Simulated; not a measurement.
Input: A basis named .json is the Basis Set Exchange file of that set.

Input:
```yaml
crystal:
  periodic: [false, false, false]
  atoms:
    - {symbol: C, position_ang: [0.05421122, 0.70484056, 0.00025981]}
    - {symbol: N, position_ang: [0.04393301, -0.75753911, 0.00046505]}
    - {symbol: H, position_ang: [-0.93688026, 1.17928349, -0.00704903]}
    - {symbol: H, position_ang: [-0.44952413, -1.11274988, 0.81056760]}
    - {symbol: H, position_ang: [-0.43767370, -1.11306154, -0.81660260]}
    - {symbol: H, position_ang: [0.58924350, 1.06029739, 0.88241211]}
    - {symbol: H, position_ang: [0.60203622, 1.05996094, -0.87414231]}
basis:
  gaussian:
    orbitals: aug-cc-pVQZ
    fitting: {mean_field: def2-universal-jkfit, correlation: aug-cc-pVQZ-RIFIT.json}
magnetization: {spin_polarized: true, initial_magnetization: 2}
correlation: {method: mp2, electrons: outside_noble_gas}
```

### Question
Which total energy does the run end on?

### Answer
-95.47581 Eh (RI-MP2/aug-cc-pVQZ). This is triplet methylamine at the given geometry (unrestricted reference, ⟨S²⟩ = 2.01), an excited state; the ground state is a closed-shell singlet. The basis has 390 functions.
